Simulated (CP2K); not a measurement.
# AlO (oxoaluminum): MNDOD

What is the vertical electron affinity of AlO (oxoaluminum) at MNDOD? 

The results are computed with CP2K 2026.2.

3 further runs of the same task are left out: 1 that didn't finish, 2 set aside as unsound or not needed.

### 1 Starting point

The species is AlO (2 atoms), meant as a doublet with charge 0. SMILES: `[O]=[Al]`. Geometry: a GFN2-xTB relaxation, a rough one for these elements and not checked as a minimum.

Bond lengths: O1–Al2 1.570 Å.

### 2 Energy and gradient at MNDOD

Contents of qs.inp:

```
&GLOBAL
 PROJECT_NAME qs
 RUN_TYPE ENERGY_FORCE
 PRINT_LEVEL MEDIUM
&END GLOBAL

&FORCE_EVAL
 METHOD QS
 &DFT
  MULTIPLICITY 2
  LSD T
  &QS
   METHOD MNDOD
   EPS_DEFAULT 1.0E-10
   &SE
    &COULOMB
     CUTOFF [angstrom] 50
     RC_RANGE [angstrom] 0
    &END COULOMB
    &EXCHANGE
     CUTOFF [angstrom] 50
     RC_RANGE [angstrom] 0
    &END EXCHANGE
   &END SE
  &END QS
  &POISSON
   PERIODIC NONE
   POISSON_SOLVER ANALYTIC
  &END POISSON
  &SCF
   SCF_GUESS ATOMIC
   EPS_SCF 1.0E-07
   MAX_SCF 50
   &OT
    MINIMIZER DIIS
    PRECONDITIONER FULL_ALL
   &END OT
   &OUTER_SCF
    EPS_SCF 1.0E-07
    MAX_SCF 10
   &END OUTER_SCF
  &END SCF
  &PRINT
   &MOMENTS
    PERIODIC F
    REFERENCE COM
    MAX_MOMENT 1
   &END MOMENTS
   &MO_CUBES
    NLUMO 1
    NHOMO -1
    WRITE_CUBE F
   &END MO_CUBES
   &HIRSHFELD OFF
   &END HIRSHFELD
  &END PRINT
 &END DFT
 &SUBSYS
  &CELL
   ABC 12 12 13.6
   PERIODIC NONE
  &END CELL
  &COORD
   O      6.000000     6.000000     6.014975
   Al     6.000000     6.000000     7.585025
  &END COORD
 &END SUBSYS
 &PRINT
  &FORCES ON
  &END FORCES
 &END PRINT
&END FORCE_EVAL
```

Run with:

```console
$ OMP_NUM_THREADS=1 cp2k.psmp -i qs.inp -o qs.out
```

Log:

```text
CP2K| version string:                                       CP2K version 2026.2
[...]
 GLOBAL| Method name                                                        CP2K
[...]
 GLOBAL| Run type                                                   ENERGY_FORCE
[...]
                             - Atoms:                                          2
[...]
                             - Spherical basis functions:                     13
[...]
 Number of electrons:                                                          5
[...]
     1 OT DIIS     0.15E+00    0.0     0.23131306       -12.3665250544 -1.24E+01
[...]
    34 OT DIIS     0.15E+00    0.0     0.00000009       -13.5685628573 -1.04E-12
  *** SCF run converged in    34 steps ***
  Core-core repulsion energy [eV]:                            141.00144295471989
  Core Hamiltonian energy [eV]:                              -620.87376092491729
  Two-electron integral energy [eV]:                          221.30589135797422
  Electronic energy [eV]:                                    -510.22081524593023
  Total energy [eV]:                                         -369.21937229121033
  Atomic reference energy [eV]:                               369.35799537264870
  Heat of formation [kcal/mol]:                                 3.19672445339161
[...]
 SE_DIPOLE| Moment [Debye]         -0.00000046       0.00000198      -4.35595715
 SE_DIPOLE| Derivative [a.u.]       0.00000000       0.00000000       0.00000000
 *** WARNING in qs_scf_post_se.F:140 :: Printing of MO cube files not ***
 *** implemented for Semi-Empirical method.                           ***
 ENERGY| Total FORCE_EVAL ( QS ) energy [hartree]            -13.568562857278579
 FORCES| Atomic forces [hartree/bohr]
 FORCES|   Atom     x               y               z               |f|
 FORCES|      1 -3.50186616E-08  3.66373447E-08 -5.61228497E-03   5.61228497E-03
 FORCES|      2  3.50186616E-08 -3.66373447E-08  5.61228497E-03   5.61228497E-03
 FORCES| Sum     0.00000000E+00  0.00000000E+00  0.00000000E+00
 FORCES| Total atomic force                                       0.00000000E+00
[...]
```

Wall time 1.9 s (1 thread of AMD EPYC 7R43 (Zen 3), shared host); peak memory 0.18 GiB.

### 3 The singlet anion at the same level

Contents of qs.inp:

```
&GLOBAL
  PROJECT_NAME qs
  RUN_TYPE ENERGY_FORCE
  PRINT_LEVEL MEDIUM
&END

&FORCE_EVAL
  METHOD Quickstep
  &DFT
    CHARGE -1
    &QS
      METHOD MNDOD
      EPS_DEFAULT 1.0E-10
      &SE
        &COULOMB
          CUTOFF [angstrom] 50
          RC_RANGE [angstrom] 0
        &END
        &EXCHANGE
          CUTOFF [angstrom] 50
          RC_RANGE [angstrom] 0
        &END
      &END
    &END
    # isolated system
    &POISSON
      PERIODIC NONE
      POISSON_SOLVER ANALYTIC
    &END
    &SCF
      SCF_GUESS ATOMIC
      EPS_SCF 1.0E-07
      MAX_SCF 150
      &DIAGONALIZATION
        ALGORITHM STANDARD
      &END
      &MIXING
        METHOD DIRECT_P_MIXING
        ALPHA 0.4
      &END
    &END
    &PRINT
      &MOMENTS
        PERIODIC F
        REFERENCE COM
        MAX_MOMENT 1
      &END
      &MO ON
        ENERGIES T
        OCCUPATION_NUMBERS T
        NDIGITS 6
        &EACH
          QS_SCF 0
        &END
        ADD_LAST NUMERIC
      &END
      &HIRSHFELD OFF
      &END
    &END
  &END
  &SUBSYS
    # vacuum box
    &CELL
      ABC 12 12 13.6
      PERIODIC NONE
    &END
    &COORD
      O      6.000000     6.000000     6.014975
      Al     6.000000     6.000000     7.585025
    &END
  &END
  # extra output
  &PRINT
    &FORCES ON
    &END
  &END
&END
```

Run with:

```console
$ OMP_NUM_THREADS=1 cp2k.psmp qs.inp > qs.out
```

Log:

```text
CP2K| version string:                                       CP2K version 2026.2
[...]
 GLOBAL| Method name                                                        CP2K
[...]
 GLOBAL| Run type                                                   ENERGY_FORCE
[...]
                             - Atoms:                                          2
[...]
                             - Spherical basis functions:                     13
[...]
 Number of electrons:                                                         10
[...]
     1 P_Mix/Diag. 0.40E+00    0.0     0.81753649       -11.6305393057 -1.16E+01
[...]
    16 DIIS/Diag.  0.11E-06    0.0     0.00000008       -13.6106275538 -9.77E-14
  *** SCF run converged in    16 steps ***
  Core-core repulsion energy [eV]:                            141.00144295471989
  Core Hamiltonian energy [eV]:                              -650.75250639049682
  Two-electron integral energy [eV]:                          278.77410507896047
  Electronic energy [eV]:                                    -511.36545385101653
  Total energy [eV]:                                         -370.36401089629669
  Atomic reference energy [eV]:                               369.35799537264870
  Heat of formation [kcal/mol]:                               -23.19927094079143
[...]
 SE_DIPOLE| Moment [Debye]          0.00000000      -0.00000000      -0.13175972
 SE_DIPOLE| Derivative [a.u.]       0.00000000       0.00000000       0.00000000
 ENERGY| Total FORCE_EVAL ( QS ) energy [hartree]            -13.610627553844964
 FORCES| Atomic forces [hartree/bohr]
 FORCES|   Atom     x               y               z               |f|
 FORCES|      1  7.92529000E-17  6.79870348E-17 -4.42684047E-02   4.42684047E-02
 FORCES|      2 -7.92529000E-17 -6.79870348E-17  4.42684047E-02   4.42684047E-02
 FORCES| Sum     0.00000000E+00  0.00000000E+00  0.00000000E+00
 FORCES| Total atomic force                                       0.00000000E+00
[...]
```

Wall time 1.1 s (1 thread of AMD EPYC 7R43 (Zen 3), shared host); peak memory 0.18 GiB.

### 4 Outcome

At MNDOD:

| quantity | value |
| --- | --- |
| doublet AlO: total energy | -13.56856 Eh |
| doublet AlO: dipole moment | 4.36 D |
| doublet AlO: heat of formation | 3.2 kcal/mol |
| doublet AlO: largest force on an atom | 0.289 eV/Å |
| singlet anion: total energy | -13.61063 Eh |
| singlet anion: HOMO energy | -1.26 eV |
| singlet anion: heat of formation at this unrelaxed shape | -23.2 kcal/mol |
| singlet anion: largest force on an atom | 2.276 eV/Å |
| vertical electron affinity (to the singlet anion) | 1.145 eV |

**Reading.** At fixed nuclei the extra electron is bound by 1.14 eV (26 kcal/mol). The largest force (doublet AlO) is 0.29 eV/Å: the shape isn't a stationary point for this species at this level. A minimal valence basis can't be trusted even for the sign of an electron affinity.
